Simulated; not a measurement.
Born–Oppenheimer molecular dynamics of C₃H₄O (8 atoms, charge 0, multiplicity 1). It starts from a relaxed structure.

Level of theory: RKS BHLYP/def2-SVP.

- ensemble: NVE (velocity Verlet)
- time step: 1 fs
- steps asked: 300
- starting velocities drawn for: 1000 K
- seed: 205125

First frame:

```xyz
8
Properties=species:S:1:pos:R:3
C 0.304 1.599 -1.320
C 0.485 0.546 -0.777
O 0.694 -0.588 -0.202
C -0.218 -0.958 0.819
H 0.153 2.532 -1.811
H -0.203 -0.225 1.629
H 0.108 -1.927 1.190
H -1.231 -1.036 0.416
```

(1) What does the run give?

(2) What happens to the structure?

(3) How do temperature and energy run in time?

## Answers

(1) All steps were run.

| Item | Value |
| --- | --- |
| steps done | 300 |
| time covered | 300 fs |
| mean temperature over the second half | 544 K |
| spread of the potential energy over the second half | 10.8 meV per atom |
| mean potential energy of the second half above the start | 45.2 meV per atom |

The conserved energy stayed within 2 meV per atom of its start (net change 1.2 meV per atom), so the integration is sound. Over the second half the temperature averaged 0.54 of the 1000 K drawn at the start: a run that starts near a minimum puts about half its kinetic energy into the potential. A run of 0.3 ps of so small a system gives no equilibrium averages.

(2) The same pairs are bonded in the first frame and the last. Pairs count as bonded within 1.25 times the sum of covalent radii (0.12 Å more for H–H). This is one draw of velocities; another would differ in detail.

(3) 
```
time (fs)  T (K)  potential energy less start (eV)  conserved less start (meV/atom)
        0   1000                             0.000                             0.00
       25    538                             0.369                             1.30
       50    382                             0.490                             1.33
       75    465                             0.425                             1.21
      100    528                             0.375                             1.20
      125    723                             0.221                             0.75
      150    608                             0.309                             0.58
      175    411                             0.465                             1.03
      200    582                             0.329                             0.59
      225    555                             0.355                             1.21
      250    348                             0.516                             1.29
      275    410                             0.468                             1.34
      300    594                             0.324                             1.17
```

The run took 6.3 min on 1 thread of Arm Neoverse V2, on a shared host, peak memory 0.12 GiB.
